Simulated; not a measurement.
Mulliken charges of C$_{4}$H$_{4}$O$_{2}$ (`C#CC(=O)OC`) from ωB97M-V/def2-TZVPP (PBE0-D4/def2-TZVP geometry).

```csv
atom,x (Å),y (Å),z (Å),charge (e)
C1,0.975,-0.974,-2.568,0.120
C2,0.418,-0.519,-1.609,-0.285
C3,-0.307,0.046,-0.493,0.251
O4,-1.396,0.544,-0.584,-0.304
O5,0.391,-0.059,0.637,-0.237
C6,-0.254,0.475,1.792,-0.200
H7,1.469,-1.378,-3.421,0.239
H8,-1.198,-0.040,1.974,0.139
H9,-0.452,1.540,1.660,0.139
H10,0.437,0.313,2.615,0.136
```

By hand: the dipole of these point charges (1 e Å = 4.8032 D).

Σ q r = (0.485, -0.282, -0.262) e Å, of length 0.619 e Å = 2.97 D.

How does the dipole of the full density compare? (An estimate is asked.)

The calculation gave: (0.326, -0.121, 0.170) e Å, 1.86 D; the point charges give 1.60 times that, at 52° from its direction.

Point charges leave out the atoms' own dipoles, such as those of lone pairs, and Mulliken's split depends on the basis, so the two needn't agree.

Wall-clock times of runs on this molecule (10 atoms): PBE0-D4/def2-TZVPP single point, 1.3 s; PBE0-D4/def2-TZVP vibrational analysis, 74 s. They ran on 4 threads of Intel Xeon Platinum 8488C. The hosts were shared with other jobs. The program was a development build.
